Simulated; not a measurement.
System: rock-salt TiN. Method: PBEsol (plane waves, PAW).

A relaxed, unreconstructed slab of the (110) face has 24 atoms, two equal faces of 12.498 Å² each and an energy of -34270.0589 eV. A bulk cell of 4 atoms with the same orientation and in-plane k mesh has -5712.4605 eV. Energies are extrapolated to zero smearing.

Run with plane-wave cutoff 500 eV, 10×16×1 k mesh (along the axes of the cell as run), Fermi–Dirac smearing 0.05 eV, scalar-relativistic PAW data made under PBE.

Worked out: γ = (E_slab − N E_bulk per atom)/2A = [-34270.0589 − 24 × (-5712.4605/4)]/(2 × 12.498) = 0.1882 eV/Å². With 16.022 J/m² per eV/Å² this is 3.02 J/m², or 2.35 eV per surface cell and face.
